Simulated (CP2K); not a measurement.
**CH5ClSi (SMILES [H][Si]([H])(C)Cl) at PM3**

Aim: the vertical electron affinity of CH5ClSi at PM3, from 2 runs. The job is set up through an ASE script.

The results are computed with CP2K 2026.2.

2 further runs of the same task are left out: 2 set aside as unsound or not needed.

### 1 The structure to begin with

The species is CH5ClSi (8 atoms), meant as a singlet with charge 0. SMILES: `[H][Si]([H])(C)Cl`. Geometry: relaxed at GFN2-xTB.

Bond lengths: Si1–C4 1.895 Å, Si1–Cl8 2.021 Å, Si1–H2 1.462 Å, Si1–H3 1.462 Å, C4–H5 1.086 Å, C4–H6 1.087 Å, C4–H7 1.088 Å. Some angles: C4–Si1–Cl8 108.8°, Si1–C4–H5 111.1°, Si1–C4–H6 111.5°, Si1–C4–H7 111.4°, H2–Si1–C4 110.9°, H2–Si1–Cl8 107.7°, H3–Si1–C4 110.8°, H3–Si1–Cl8 107.7°, H5–C4–H6 107.7°, H5–C4–H7 107.6°.

### 2 Energy and forces at PM3

calc.py reads:

```python
import numpy as np
from ase import Atoms
from ase.calculators.cp2k import CP2K

atoms = Atoms(['Si', 'H', 'H', 'C', 'H', 'H', 'H', 'Cl'],
              positions=[(0.468960, -0.673160, 0.338110),
                         (0.453620, -0.709260, 1.799300),
                         (1.839750, -0.727340, -0.165900),
                         (-0.426760, 0.866180, -0.309360),
                         (0.029950, 1.774000, 0.072730),
                         (-1.472500, 0.872760, -0.012210),
                         (-0.396070, 0.915440, -1.395600),
                         (-0.496950, -2.318630, -0.327070)])
atoms.set_cell([11.3, 12.1, 11.2])
atoms.center()
inp = """
&FORCE_EVAL
   METHOD Quickstep
   &DFT
      CHARGE 0
      MULTIPLICITY 1
      ! Quickstep
      &QS
         METHOD PM3
         EPS_DEFAULT 1.0E-10
         &SE
            &COULOMB
               CUTOFF [angstrom] 50
               RC_RANGE [angstrom] 0
            &END COULOMB
            &EXCHANGE
               CUTOFF [angstrom] 50
               RC_RANGE [angstrom] 0
            &END EXCHANGE
         &END SE
      &END QS
      ! isolated system
      &POISSON
         PERIODIC NONE
         POISSON_SOLVER ANALYTIC
      &END POISSON
      ! SCF settings
      &SCF
         SCF_GUESS ATOMIC
         EPS_SCF 1.0E-06
         MAX_SCF 150
         &DIAGONALIZATION
            ALGORITHM STANDARD
         &END DIAGONALIZATION
         &MIXING
            METHOD DIRECT_P_MIXING
            ALPHA 0.4
         &END MIXING
      &END SCF
      &PRINT
         &MOMENTS
            PERIODIC F
            REFERENCE COM
            MAX_MOMENT 1
         &END MOMENTS
         &MO ON
            ENERGIES T
            OCCUPATION_NUMBERS T
            NDIGITS 6
            &EACH
               QS_SCF 0
            &END EACH
            ADD_LAST NUMERIC
         &END MO
         &HIRSHFELD OFF
         &END HIRSHFELD
      &END PRINT
   &END DFT
   ! structure
   &SUBSYS
   &END SUBSYS
&END FORCE_EVAL
"""
cp2k = CP2K(command="cp2k.psmp -s", label="molecule", inp=inp, basis_set=None, basis_set_file=None, potential_file=None, pseudo_potential=None, xc=None, cutoff=None, max_scf=None, charge=None, uks=False,
            force_eval_method=None, print_level="LOW", poisson_solver=None, stress_tensor=False)
atoms.calc = cp2k
e = atoms.get_potential_energy()
f = atoms.get_forces()
print(f"energy = {e:.6f} eV")
print("forces (eV/angstrom):")
for s, v in zip(atoms.get_chemical_symbols(), f):
    print(f"{s:2s} {v[0]:10.5f} {v[1]:10.5f} {v[2]:10.5f}")
```

On the command line:

```bash
$ OMP_NUM_THREADS=1 python calc.py
```

Output:

```text
energy = -586.174051 eV
forces (eV/angstrom):
Si   -0.23811    0.90655   -0.17183
H     0.03965    0.02629    0.40071
H     0.39396    0.02055   -0.09583
C     0.25543   -0.53238    0.14843
H     0.15586    0.24213    0.13248
H    -0.23529   -0.02460    0.08836
H     0.01917   -0.01500   -0.23149
Cl   -0.39065   -0.62353   -0.27083
```

molecule.out (excerpt; [...] marks lines left out):

```text
CP2K| version string:                                       CP2K version 2026.2
[...]
 GLOBAL| Method name                                                        CP2K
[...]
 GLOBAL| Run type                                                   ENERGY_FORCE
[...]
 *** WARNING in qs_kind_types.F:2264 :: Information provided in the input ***
 *** file regarding BASIS for KIND <Si> will be ignored!                  ***
 *** WARNING in qs_kind_types.F:2264 :: Information provided in the input ***
 *** file regarding BASIS for KIND <H> will be ignored!                   ***
 *** WARNING in qs_kind_types.F:2264 :: Information provided in the input ***
 *** file regarding BASIS for KIND <C> will be ignored!                   ***
 *** WARNING in qs_kind_types.F:2264 :: Information provided in the input ***
 *** file regarding BASIS for KIND <Cl> will be ignored!                  ***
[...]
  *** SCF run converged in    16 steps ***
[...]
 SE_DIPOLE| Moment [Debye]         -0.84573673      -2.17884959      -0.57614267
 SE_DIPOLE| Derivative [a.u.]       0.00000000       0.00000000       0.00000000
 ENERGY| Total FORCE_EVAL ( QS ) energy [hartree]            -21.541500926259744
[...]
```

Run time: 0.91 s. Hardware: 1 thread of Arm Neoverse V1, shared host.

### 3 The doublet anion

cp2k_ase.py reads:

```python
import numpy as np
from ase import Atoms
from ase.calculators.cp2k import CP2K

atoms = Atoms(['Si', 'H', 'H', 'C', 'H', 'H', 'H', 'Cl'],
              positions=[(0.468960, -0.673160, 0.338110),
                         (0.453620, -0.709260, 1.799300),
                         (1.839750, -0.727340, -0.165900),
                         (-0.426760, 0.866180, -0.309360),
                         (0.029950, 1.774000, 0.072730),
                         (-1.472500, 0.872760, -0.012210),
                         (-0.396070, 0.915440, -1.395600),
                         (-0.496950, -2.318630, -0.327070)])
atoms.set_cell([11.3, 12.1, 11.2])
atoms.center()
cp2k_input = """
&FORCE_EVAL
   METHOD Quickstep
   &DFT
      CHARGE -1
      MULTIPLICITY 2
      LSD T
      &QS
         METHOD PM3
         EPS_DEFAULT 1.0E-10
         &SE
            &COULOMB
               CUTOFF [angstrom] 50
               RC_RANGE [angstrom] 0
            &END COULOMB
            &EXCHANGE
               CUTOFF [angstrom] 50
               RC_RANGE [angstrom] 0
            &END EXCHANGE
         &END SE
      &END QS
      &POISSON
         PERIODIC NONE
         POISSON_SOLVER ANALYTIC
      &END POISSON
      &SCF
         SCF_GUESS ATOMIC
         EPS_SCF 1.0E-06
         MAX_SCF 100
         ADDED_MOS 4
         &DIAGONALIZATION
            ALGORITHM STANDARD
         &END DIAGONALIZATION
         &MIXING
            METHOD DIRECT_P_MIXING
            ALPHA 0.4
         &END MIXING
      &END SCF
      &PRINT
         &MOMENTS
            PERIODIC F
            REFERENCE COM
            MAX_MOMENT 1
         &END MOMENTS
         &MO ON
            ENERGIES T
            OCCUPATION_NUMBERS T
            NDIGITS 6
            &EACH
               QS_SCF 0
            &END EACH
            ADD_LAST NUMERIC
         &END MO
         &HIRSHFELD OFF
         &END HIRSHFELD
      &END PRINT
   &END DFT
   &SUBSYS
   &END SUBSYS
&END FORCE_EVAL
"""
calculator = CP2K(command="cp2k.psmp -s", label="run", inp=cp2k_input, basis_set=None, basis_set_file=None, potential_file=None, pseudo_potential=None, xc=None, cutoff=None, max_scf=None, charge=None, uks=False,
            force_eval_method=None, print_level="LOW", poisson_solver=None, stress_tensor=False)
atoms.calc = calculator
e = atoms.get_potential_energy()
f = atoms.get_forces()
print(f"energy = {e:.6f} eV")
print("forces (eV/angstrom):")
for s, v in zip(atoms.get_chemical_symbols(), f):
    print(f"{s:2s} {v[0]:10.5f} {v[1]:10.5f} {v[2]:10.5f}")
```

On the command line:

```bash
$ OMP_NUM_THREADS=1 python cp2k_ase.py
```

Output:

```text
energy = -586.265243 eV
forces (eV/angstrom):
Si   -0.26697    0.61600   -0.19172
H     0.24922    0.37903    0.85572
H     0.89622    0.37014   -0.05517
C     0.28718    0.35228    0.16634
H     0.06894    0.34954    0.06833
H    -0.18600   -0.11348    0.10497
H     0.04310   -0.09256   -0.19598
Cl   -1.09168   -1.86095   -0.75250
```

run.out (excerpt; [...] marks lines left out):

```text
CP2K| version string:                                       CP2K version 2026.2
[...]
 GLOBAL| Method name                                                        CP2K
[...]
 GLOBAL| Run type                                                   ENERGY_FORCE
[...]
 *** WARNING in qs_kind_types.F:2264 :: Information provided in the input ***
 *** file regarding BASIS for KIND <Si> will be ignored!                  ***
 *** WARNING in qs_kind_types.F:2264 :: Information provided in the input ***
 *** file regarding BASIS for KIND <H> will be ignored!                   ***
 *** WARNING in qs_kind_types.F:2264 :: Information provided in the input ***
 *** file regarding BASIS for KIND <C> will be ignored!                   ***
 *** WARNING in qs_kind_types.F:2264 :: Information provided in the input ***
 *** file regarding BASIS for KIND <Cl> will be ignored!                  ***
[...]
  *** SCF run converged in    35 steps ***
[...]
 SE_DIPOLE| Moment [Debye]          0.35032191      -1.99370747       0.26572830
 SE_DIPOLE| Derivative [a.u.]       0.00000000       0.00000000       0.00000000
 ENERGY| Total FORCE_EVAL ( QS ) energy [hartree]            -21.544852203363430
[...]
```

It took 0.95 s on 1 thread of Arm Neoverse V1, shared host.

### 4 Summary of results

Level: PM3.

| quantity | value |
| --- | --- |
| singlet CH5ClSi: total energy | -21.54150 Eh |
| singlet CH5ClSi: dipole moment | 2.41 D |
| singlet CH5ClSi: HOMO energy | -10.07 eV |
| singlet CH5ClSi: heat of formation | -44.5 kcal/mol |
| doublet anion: total energy | -21.54485 Eh |
| doublet anion: HOMO energy (highest over α and β) | -0.17 eV |
| doublet anion: LUMO energy (lowest over α and β) | 5.64 eV |
| doublet anion: heat of formation | -46.6 kcal/mol |
| vertical electron affinity (to the doublet anion) | 0.091 eV |

In words: At fixed nuclei the extra electron is bound by 0.09 eV (2.1 kcal/mol). A minimal valence basis can't be trusted even for the sign of an electron affinity.
